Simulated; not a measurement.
One group Y is varied and pulled off as a radical: Y-Te(OH). Isolated molecules, 0 K electronic values unless said otherwise. Each species was relaxed from one start; no search for lower structures was made at this level. In the def2 sets, heavy atoms carry core potentials. Strings in code marks are SMILES. Quantity: electronic energy of homolysis of the metal–ligand bond (relaxed doublet parts, no counterpoise, zero-point or spin–orbit term). Level 1: PBE-D3(BJ)/def2-TZVP // B3LYP-D3(BJ)/def2-SVP. Level 2: CAM-B3LYP-D3(BJ)/def2-TZVP // B3LYP-D3(BJ)/def2-SVP.

```json
[
 {"case": "benzyl: `O[Te]Cc1ccccc1`", "level 1 (kcal/mol)": "48.1", "level 2 (kcal/mol)": "44.2"},
 {"case": "tert-butyl: `CC(C)(C)[Te]O` (C–C–Te–O torsion 58°, C–Te–O–H torsion 94°)", "level 1 (kcal/mol)": "52.5", "level 2 (kcal/mol)": "48.8"},
 {"case": "trifluoromethyl: `O[Te]C(F)(F)F` (H–O–Te–C torsion 85°)", "level 1 (kcal/mol)": "55.0", "level 2 (kcal/mol)": "51.5"},
 {"case": "ethyl: `CC[Te]O` (C–C–Te–O torsion 48°, C–Te–O–H torsion 90°)", "level 1 (kcal/mol)": "58.1", "level 2 (kcal/mol)": "53.8"},
 {"case": "n-butyl: `CCCC[Te]O`", "level 1 (kcal/mol)": "58.5", "level 2 (kcal/mol)": "withheld"},
 {"case": "phenyl: `O[Te]c1ccccc1` (H–O–Te–C torsion 87°, O–Te–C–C torsion 9°)", "level 1 (kcal/mol)": "69.0", "level 2 (kcal/mol)": "65.8"}
]
```

**Question.** Fit level 2 = a + b·x to the 5 complete rows by least squares, with x = level 1 in kcal/mol. Give a, b and the rms residual, and predict the withheld value.

**Answer.** Means of the 5 rows: x̄ = 56.54, ȳ = 52.82 kcal/mol. Σ(x − x̄)² = 247.61 and Σ(x − x̄)(y − ȳ) = 254.29, so b = 1.027 and a = ȳ − b·x̄ = -5.25 kcal/mol. The rms residual is 0.32 kcal/mol. At x = 58.5 the line gives 54.8 kcal/mol. The run for n-butyl: `CCCC[Te]O` gave 54.3 kcal/mol, so the line is off by 0.5 kcal/mol, within twice the rms residual.

Codes: unnamed code.
